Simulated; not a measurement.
System: C₄H₁₃NSi, net charge 0, singlet state. 
Geometry from a B3LYP-D3(BJ)/def2-TZVP optimisation:
```xyz
19

C     -1.4149    -0.4930     1.1994
C     -0.8077    -0.0181    -0.1297
C     -1.7946     0.9058    -0.8489
C     -0.4991    -1.2266    -1.0159
N      0.4354     0.7313     0.1087
Si     2.0235     0.1027     0.3213
H     -1.6347     0.3606     1.8442
H     -0.7170    -1.1444     1.7278
H     -2.3443    -1.0440     1.0380
H     -1.3785     1.2406    -1.7997
H     -2.0083     1.7885    -0.2407
H     -2.7407     0.3960    -1.0400
H     -0.0580    -0.9108    -1.9619
H      0.1944    -1.9144    -0.5258
H     -1.4133    -1.7820    -1.2276
H      0.2623     1.6300     0.5346
H      2.5748    -0.4575    -0.9359
H      2.1304    -0.9778     1.3411
H      2.8539     1.2493     0.7579
```


Property: enthalpy of formation at 298 K (from the atomisation energy, B3LYP-D3(BJ)/def2-TZVP harmonic zero-point and thermal terms from the program, and the atoms' enthalpies of formation in the G2/97 table, which holds older values for B and Si; no spin-orbit terms, and no core term in the frozen-core levels), in kcal/mol. Correlated levels leave the core frozen unless marked. UHF or UKS for open shells. Spin-orbit coupling is left out. No relativistic terms. The coupled-cluster limit lacks core correlation, which all-electron functionals hold. CBS(X,Y): correlation extrapolated as X^-3; Hartree-Fock from the larger set. The bracket is a focal-point correction in the basis named.

```json
[
 {"level": "HF/aug-cc-pV(D+d)Z", "program": "unnamed code", "enthalpy of formation at 298 K (kcal/mol)": "418.7"}
]
```

### Question
Estimate the value at RI-MP2/CBS(aug-cc-pV(T+d)Z,aug-cc-pV(Q+d)Z)+[CCSD(T)-MP2]/aug-cc-pV(T+d)Z as computed with an electronic-structure code.

### Answer
-31.1 kcal/mol
